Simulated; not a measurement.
## Nudged elastic band run: BFH5N

Input file:

```yaml
crystal:
  periodic: [false, false, false]
  atoms:
    - { symbol: B, position_ang: [0.029942, -0.113205, 0.164353] }
    - { symbol: F, position_ang: [0.239735, 0.679539, 1.300251] }
    - { symbol: H, position_ang: [0.959248, -0.13438, -0.635773] }
    - { symbol: H, position_ang: [-1.089608, -0.030457, -0.329828] }
    - { symbol: "N", position_ang: [0.043204, -1.682352, 0.790938] }
    - { symbol: H, position_ang: [-0.115236, -2.386536, 0.059053] }
    - { symbol: H, position_ang: [0.945442, -1.883338, 1.243044] }
    - { symbol: H, position_ang: [-0.689126, -1.788772, 1.505963] }
basis:
  gaussian: { orbitals: "6-31G*" }
hamiltonian:
  xc: pbe
neb:
  order_check: false
  images: 5
  f_tol: 0.05
  max_iterations: 60
  final_atoms:
    - { symbol: B, position_ang: [0.09993416, -0.55711758, -0.30708201] }
    - { symbol: F, position_ang: [-0.40972317, 0.31123387, 2.21505854] }
    - { symbol: H, position_ang: [1.09762899, 0.09648177, -0.45212284] }
    - { symbol: H, position_ang: [-0.97170965, -0.24373133, -0.75073343] }
    - { symbol: "N", position_ang: [0.19984876, -1.78053166, 0.39858942] }
    - { symbol: H, position_ang: [-0.57005898, -2.44710506, 0.45935764] }
    - { symbol: H, position_ang: [1.09260066, -2.17265615, 0.69846737] }
    - { symbol: H, position_ang: [-0.21491977, -0.54607485, 1.83646631] }
  initial_path:
    images:
      - { positions_ang: [[0.029942, -0.113205, 0.164353], [0.239735, 0.679539, 1.300251], [0.959248, -0.13438, -0.635773], [-1.089608, -0.030457, -0.329828], [0.043204, -1.682352, 0.790938], [-0.115236, -2.386536, 0.059053], [0.945442, -1.883338, 1.243044], [-0.689126, -1.788772, 1.505963]] }
      - { positions_ang: [[0.00449691, -0.08000973, 0.10352683], [0.15547813, 0.46057609, 1.41721645], [0.9632365, -0.08502918, -0.63528629], [-1.08899529, -0.04255652, -0.41702532], [0.06603235, -1.70492947, 0.72729166], [-0.20574687, -2.43737459, 0.07185922], [0.86390763, -1.90759836, 1.31432225], [-0.43480835, -1.54257923, 1.5160962]] }
      - { positions_ang: [[-0.02094819, -0.04681446, 0.04270067], [0.07122126, 0.24161318, 1.53418189], [0.96722499, -0.03567836, -0.63479958], [-1.08838259, -0.05465604, -0.50422264], [0.08886071, -1.72750695, 0.66364532], [-0.29625775, -2.48821319, 0.08466545], [0.78237327, -1.93185872, 1.3856005], [-0.1804907, -1.29638647, 1.52622939]] }
      - { positions_ang: [[-0.04639328, -0.01361919, -0.0181255], [-0.01303561, 0.02265027, 1.65114734], [0.97121349, 0.01367246, -0.63431287], [-1.08776988, -0.06675555, -0.59141996], [0.11168906, -1.75008442, 0.59999898], [-0.38676862, -2.53905178, 0.09747167], [0.7008389, -1.95611908, 1.45687874], [0.07382695, -1.0501937, 1.53636259]] }
      - { positions_ang: [[0.00238253, -0.19478532, -0.11444433], [-0.1452648, 0.1188448, 1.83911774], [1.01335199, 0.04127556, -0.57358286], [-1.04908314, -0.12574748, -0.64452445], [0.14107563, -1.7602335, 0.53286246], [-0.44786541, -2.50840287, 0.21810033], [0.83142615, -2.0282981, 1.20407495], [-0.02242196, -0.88215408, 1.63639717]] }
      - { positions_ang: [[0.05115834, -0.37595145, -0.21076317], [-0.27749398, 0.21503934, 2.02708814], [1.05549049, 0.06887866, -0.51285285], [-1.01039639, -0.18473941, -0.69762894], [0.17046219, -1.77038258, 0.46572594], [-0.50896219, -2.47775396, 0.33872898], [0.96201341, -2.10047713, 0.95127116], [-0.11867087, -0.71411447, 1.73643174]] }
      - { positions_ang: [[0.09993416, -0.55711758, -0.30708201], [-0.40972317, 0.31123387, 2.21505854], [1.09762899, 0.09648177, -0.45212284], [-0.97170965, -0.24373133, -0.75073343], [0.19984876, -1.78053166, 0.39858942], [-0.57005898, -2.44710506, 0.45935764], [1.09260066, -2.17265615, 0.69846737], [-0.21491977, -0.54607485, 1.83646631]] }
```

Run as:

```bash
$ dft run input.yaml --threads 1 --pin off --max-ram 2048MiB --backend cpu --events-out ev --progress --plain --runs-dir out
```

Output, in part (warnings, iteration lines, the closing report on the highest movable image, with atoms numbered from 0):

```
NEB end point (image 0): max|allowed force component| = 1.049e-2 eV/Å (the criterion of neb.relax_end_points is 1.000e-2)
NEB end point (image 6): max|allowed force component| = 2.114e-2 eV/Å (the criterion of neb.relax_end_points is 1.000e-2)
NEB iter   1: max|band force component| = 5.877e0 eV/Å  barrier→ = 4.6074 eV  barrier← = 3.4607 eV  Δτ_max = 0.1969 Å  (167 SCF iters)
NEB iter   2: max|band force component| = 3.281e0 eV/Å  barrier→ = 2.7391 eV  barrier← = 1.5924 eV  Δτ_max = 0.1905 Å  (167 SCF iters)
NEB iter   3: max|band force component| = 2.576e0 eV/Å  barrier→ = 1.5183 eV  barrier← = 0.3716 eV  Δτ_max = 0.1987 Å  (142 SCF iters)
NEB iter   4: max|band force component| = 1.832e0 eV/Å  barrier→ = 1.4099 eV  barrier← = 0.2633 eV  Δτ_max = 0.1954 Å  (142 SCF iters)
NEB iter   5: max|band force component| = 1.103e0 eV/Å  barrier→ = 1.2454 eV  barrier← = 0.0988 eV  Δτ_max = 0.1740 Å  (145 SCF iters)
NEB iter   6: max|band force component| = 9.083e-1 eV/Å  barrier→ = 1.2263 eV  barrier← = 0.0797 eV  Δτ_max = 0.0922 Å  (142 SCF iters)
NEB iter   7: max|band force component| = 5.511e-1 eV/Å  barrier→ = 1.2325 eV  barrier← = 0.0858 eV  Δτ_max = 0.0365 Å  (134 SCF iters)
NEB iter   8: max|band force component| = 2.420e-1 eV/Å  barrier→ = 1.2335 eV  barrier← = 0.0868 eV  CI = image 5  Δτ_max = 0.1847 Å  (141 SCF iters)
NEB iter   9: max|band force component| = 9.166e-1 eV/Å  barrier→ = 1.3176 eV  barrier← = 0.1710 eV  CI = image 5  Δτ_max = 0.0668 Å  (148 SCF iters)
NEB iter  10: max|band force component| = 3.203e-1 eV/Å  barrier→ = 1.3054 eV  barrier← = 0.1587 eV  CI = image 5  Δτ_max = 0.0366 Å  (134 SCF iters)
NEB iter  11: max|band force component| = 1.575e-1 eV/Å  barrier→ = 1.2966 eV  barrier← = 0.1500 eV  CI = image 5  Δτ_max = 0.0094 Å  (132 SCF iters)
NEB iter  12: max|band force component| = 1.283e-1 eV/Å  barrier→ = 1.2967 eV  barrier← = 0.1500 eV  CI = image 5  Δτ_max = 0.0055 Å  (133 SCF iters)
NEB iter  13: max|band force component| = 1.723e-2 eV/Å  barrier→ = 1.2961 eV  barrier← = 0.1495 eV  CI = image 5  Δτ_max = 0.0000 Å  (230 SCF iters)
Total energy: -4958.89719708 eV, -182.2361107313 hartree
Atom 0 at     0.042394    -0.412821    -0.038617 Å, force    -0.007517     0.005616    -0.014281 eV/Å
Atom 1 at    -0.312606     0.283016     1.672843 Å, force    -0.002636     0.004826     0.001509 eV/Å
Atom 2 at     1.074051     0.136210    -0.324653 Å, force     0.001113    -0.004113     0.002451 eV/Å
Atom 3 at    -0.985266    -0.185639    -0.621868 Å, force     0.003383     0.000572     0.000273 eV/Å
Atom 4 at     0.156896    -1.759017     0.606231 Å, force     0.009304    -0.012396     0.017543 eV/Å
Atom 5 at    -0.567856    -2.454525     0.424246 Å, force    -0.007245     0.005716    -0.003793 eV/Å
Atom 6 at     1.076922    -2.197004     0.669532 Å, force     0.004197     0.004793    -0.007287 eV/Å
Atom 7 at    -0.160934    -0.749721     1.710287 Å, force    -0.000598    -0.005015     0.003585 eV/Å
Dipole moment:     0.088040    -0.645960     0.084303 e Å
```

It converged. A vibrational analysis at the climbing image gives one clearly imaginary mode, 344i cm⁻¹: a first-order saddle point. The orbitals stay closed-shell, which can raise the energy where a bond breaks towards radicals; this wasn't checked here.

Final band (atoms are numbered from 1 in the order of the input):

```tsv
image	path coordinate (Å)	energy (eV)	B1–F2 (Å)	N5–H8 (Å)	F2–H8 (Å)
0	0.00	0.00	1.40	1.03	2.65
1	0.47	0.02	1.40	1.03	2.47
2	0.94	0.05	1.40	1.03	2.33
3	1.42	0.11	1.42	1.03	2.04
4	1.89	0.67	1.56	1.13	1.45
5	2.36	1.30	1.88	1.53	1.04
6	3.10	1.15	2.72	1.94	0.96
```

The run took 81 s on 1 thread of Arm Neoverse V1 (shared host), peak memory 0.096 GiB.
